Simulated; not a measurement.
in.yaml

```yaml
crystal:
  periodic: [false, false, false]
  atoms:
    - {symbol: B, position_ang: [0.000000, 0.079752, 0.863775]}
    - {symbol: N, position_ang: [0.000000, -0.117617, -0.587927]}
    - {symbol: H, position_ang: [0.000000, 0.779045, -1.094669]}
basis:
  gaussian: {orbitals: cc-pVDZ}
magnetization: {spin_polarized: false, initial_magnetization: 5}
correlation: {method: CCSDT(Q), electrons: valence}
```

```sh
$ dft run in.yaml --threads 1 --pin off --events-out ev --progress --plain --max-ram 2393MiB
```

(1) What does the program do with this input?

## Answers

(1) Refused. The input was made wrong on purpose (a method name that the input doesn't accept), so the run isn't a sound calculation of what was asked.
```
Error: YAML parse error: error: line 10 column 23: unknown variant `CCSDT(Q)`, expected one of mp2, rpa, ccsd, ccsd_t, bccd, bccd_t, ccsdt, ccsdt_q, ccsdt_q_b, ccsdtq, fci, sc_nevpt2, fic_nevpt4_sd, fic_mrcisd_q, fic_mrcisd_q_relaxed
  --> <input>:10:23
   |
 8 |   gaussian: {orbitals: cc-pVDZ}
 9 | magnetization: {spin_polarized: false, initial_magnetization: 5}
10 | correlation: {method: CCSDT(Q), electrons: valence}
   |                       ^ unknown variant `CCSDT(Q)`, expected one of mp2, rpa, ccsd, ccsd_t, bccd, bccd_t, ccsdt, ccsdt_q, ccsdt_q_b, ccsdtq, fci, sc_nevpt2, fic_nevpt4_sd, fic_mrcisd_q, fic_mrcisd_q_relaxed
```

Run time: the CCSD(T)/cc-pVDZ run behind this (3 atoms in its input) lasted 0.03 s of wall time on one thread of AMD EPYC 7B13. The host was shared, and the program was a development build.
